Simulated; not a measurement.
Pulling on the C1–Si2 bond in CH6Si (SMILES C[SiH3]) (multiplicity 1 held, fragments rigid). Energies count from the point at 1.876 Å.
Geometry at that point (charge 0, multiplicity 1):
```xyz
8

C     -1.236    -0.116     0.019
Si     0.631     0.059    -0.010
H     -1.684     0.596     0.715
H     -1.528    -1.121     0.329
H     -1.660     0.068    -0.970
H      1.021     1.427    -0.432
H      1.233    -0.910    -0.957
H      1.200    -0.192     1.337
```

Restricted levels (R-, RO-) in cc, def2 and unpolarised 6-31G sets keep to the state of the molecule at rest. U- levels take the lowest unrestricted solution at each point, which mixes spins at long bonds. Curves can end on different states.

Run with an electronic-structure code (Gaussian orbitals). Each number belongs to the level named beside it.

**Question.** What is the computed energy at R = 6.004 Å (U-wB97X-V/cc-pV(T+d)Z)?

**Answer.** 4.50 eV

**Question.** What energy at R = 6.004 Å does R-wB97X-V/cc-pV(T+d)Z give?

**Answer.** 7.52 eV

**Question.** What energy at R = 6.004 Å does R-B3LYP/cc-pV(T+d)Z give?

**Answer.** 5.82 eV

Doubts at one or more of the structures used: a restricted determinant that unrestricted orbitals would lower (R-B3LYP/cc-pV(T+d)Z, R-wB97X-V/cc-pV(T+d)Z); a spin-contaminated determinant (U-wB97X-V/cc-pV(T+d)Z).

The program is a first-principles code.
